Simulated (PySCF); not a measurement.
# [CF3]− (SMILES F[C-](F)F): levels of theory compared

Aim: a comparison of 6 runs (B3LYP/STO-3G, M06-2X/STO-3G, PBE0/STO-3G, r2SCAN/STO-3G, wB97X-V/STO-3G, UCCSD(T)/STO-3G) of [CF3]−. Input form: a Python script.

The calculation is run with PySCF 2.14.0.

19 further runs of the same task are left out: 7 that didn't finish, 12 set aside as unsound or not needed.

**1. The molecule**

[CF3]−: 4 atoms, total charge -1, spin state singlet. SMILES: `F[C-](F)F`. The F1–C2 distance was set to 1.704 Å, away from the relaxed value.

Bond lengths: C2–F3 1.420 Å, C2–F4 1.420 Å. Angles: F3–C2–F4 100.0°. A long bond or contact: F1–C2 1.704 Å.

**2. A single-point energy at B3LYP/STO-3G (run 1)**

Contents of geometry.xyz:

```xyz
4
CF3
F     -1.453164     0.066658     0.494569
C     -0.066700    -0.100500    -0.481500
F      0.670200    -1.034400     0.293700
F      0.618700     1.096100    -0.144200
```

Contents of job.py:

```python
from pyscf import gto, dft

mol = gto.M(
    atom='geometry.xyz',
    verbose=4,
    basis='sto-3g',
    charge=-1,
    max_memory=1860,
)

myscf = dft.RKS(mol, xc='b3lyp')
myscf.conv_tol = 1e-10
myscf.grids.level = 5
myscf.kernel()
if not myscf.converged:
    myscf = myscf.newton().run(myscf.mo_coeff, myscf.mo_occ)

etot = myscf.e_tot
print('E(%s) = %.9f' % ('B3LYP', etot))
```

Run with:

```console
$ OMP_NUM_THREADS=1 python job.py
```

Log:

```text
PySCF version 2.14.0

[... 70 lines left out ...]
converged SCF energy = -332.564849952957
E(B3LYP) = -332.564849953
```

Run time: 3.9 s. Hardware: 1 thread of Intel Xeon Platinum 8488C (Sapphire Rapids), shared host; peak memory 0.2 GiB.

**3. A single-point energy at M06-2X/STO-3G (run 2)**

Contents of run.py:

```python
from pyscf import gto, dft

system = gto.Mole()
system.atom = '''
F     -2.746082     0.125965     0.934600
C     -0.126045    -0.189917    -0.909903
F      1.266494    -1.954733     0.555013
F      1.169174     2.071329    -0.272499
'''
system.max_memory = 1860
system.unit = 'bohr'
system.basis = 'sto-3g'
system.charge = -1
system.verbose = 4
system.build()

calc0 = dft.RKS(system, xc='m06-2x')
calc0.conv_tol = 1e-10
calc0.grids.level = 5
calc0.kernel()
if not calc0.converged:
    calc0 = calc0.newton().run(calc0.mo_coeff, calc0.mo_occ)

etot = calc0.e_tot
print('Final energy', etot)
```

Run with:

```console
$ OMP_NUM_THREADS=1 python run.py
```

Log:

```text
PySCF version 2.14.0

[... 71 lines left out ...]
converged SCF energy = -332.599635994296
Final energy -332.5996359942957
```

Run time: 6.3 s. Hardware: 1 thread of Intel Xeon Platinum 8488C (Sapphire Rapids), shared host; peak memory 0.2 GiB.

Runs 3 to 4 aren't shown in full; the table further down has their settings and results.

**4. The energy at wB97X-V/STO-3G (run 5)**

Contents of job.py:

```python
from pyscf import gto, dft

mol = gto.M(
    atom='''
F     -2.746082     0.125965     0.934600
C     -0.126045    -0.189917    -0.909903
F      1.266494    -1.954733     0.555013
F      1.169174     2.071329    -0.272499
''',
    spin=0,
    max_memory=1860,
    unit='bohr',
    basis='sto-3g',
    verbose=3,
    charge=-1,
)

calc0 = dft.RKS(mol, xc='wb97x-v')
calc0.nlcgrids.level = 1
calc0.grids.level = 5
calc0.conv_tol = 1e-10
calc0.kernel()
if not calc0.converged:
    calc0 = calc0.newton().run(calc0.mo_coeff, calc0.mo_occ)

energy = calc0.e_tot
print('E = %.10f Eh' % energy)
```

Run with:

```console
$ OMP_NUM_THREADS=1 python job.py
```

Log:

```text
converged SCF energy = -332.51399518409
E = -332.5139951841 Eh
```

Run time: 32 s. Hardware: 1 thread of Intel Xeon Platinum 8488C (Sapphire Rapids), shared host; peak memory 0.2 GiB.

**5. The energy at UCCSD(T)/STO-3G (run 6)**

Contents of calc.py:

```python
from pyscf import gto, scf, cc

mol = gto.Mole()
mol.atom = 'F -1.453164 0.066658 0.494569; C -0.066700 -0.100500 -0.481500; F 0.670200 -1.034400 0.293700; F 0.618700 1.096100 -0.144200'
mol.verbose = 3
mol.basis = 'sto-3g'
mol.max_memory = 1860
mol.charge = -1
mol.build()

mf = scf.UHF(mol)
mf.conv_tol = 1e-10
mf.kernel()
if not mf.converged:
    mf = mf.newton().run(mf.mo_coeff, mf.mo_occ)
for _ in range(3):
    mo, _, stable, _ = mf.stability(return_status=True)
    if stable:
        break
    mf.kernel(mf.make_rdm1(mo, mf.mo_occ))

mycc = cc.CCSD(mf, frozen=4)
mycc.kernel()
e_t = mycc.ccsd_t()
energy = mycc.e_tot + e_t
print('E = %.10f Eh' % energy)
```

Run with:

```console
$ OMP_NUM_THREADS=1 python calc.py
```

Log:

```text
converged SCF energy = -331.273983675743  <S^2> = 1.675815e-11  2S+1 = 1
<class 'pyscf.scf.uhf.UHF'> wavefunction is stable in the internal stability analysis
E(UCCSD) = -331.3913417613372  E_corr = -0.1173580855940457
UCCSD(T) correction = -0.00394077099927864
E = -331.3952825323 Eh
```

Run time: 1.6 s. Hardware: 1 thread of Intel Xeon Platinum 8488C (Sapphire Rapids), shared host; peak memory 0.12 GiB.

**6. Overview of the runs**

```csv
run,level,nlc grid,integration grid,energy (Eh),HOMO energy (eV),LUMO energy (eV),HOMO–LUMO gap (eV),wall time
1,B3LYP/STO-3G,–,5,-332.564850,7.41,15.33,7.92,3.9 s
2,M06-2X/STO-3G,–,5,-332.599636,5.37,16.88,11.52,6.3 s
3,PBE0/STO-3G,–,5,-332.310689,7.07,15.59,8.53,4.8 s
4,r2SCAN/STO-3G,–,5,-332.504963,8.49,14.63,6.14,6.6 s
5,wB97X-V/STO-3G,1,5,-332.513995,4.65,18.27,13.62,32 s
6,UCCSD(T)/STO-3G,–,–,-331.395283,2.04,20.35,18.31,1.6 s
```

**7. Summary of results**

| quantity | value |
| --- | --- |
| run 6: total energy | -331.39528 Eh |
| run 6: HOMO energy (Hartree–Fock orbitals) | 2.04 eV |
| run 6: LUMO energy (Hartree–Fock orbitals) | 20.35 eV |
| run 6: HOMO–LUMO gap (to an unbound level, set by the basis) | 18.31 eV |
| run 6: correlation energy (4 core orbitals frozen) | -121.3 mEh |
| run 6: (T) correction | -3.94 mEh |
| run 6: T1 diagnostic | 0.012 |

What this shows: Over runs 1, 2, 3, 4, 5 the HOMO–LUMO gap runs from 6.14 eV (r2SCAN/STO-3G) to 13.62 eV (wB97X-V/STO-3G). The empty levels of an anion lie above zero and hang on the basis. Totals of different functionals can't be ranked against each other. In runs 1, 2, 3, 4, 5, 6 the HOMO lies above zero, so the outermost electron may be held by the basis alone. In runs 1, 2, 3, 4, 5, 6 the basis is minimal, so the values are rough. All runs together took 55 s, the longest 32 s.
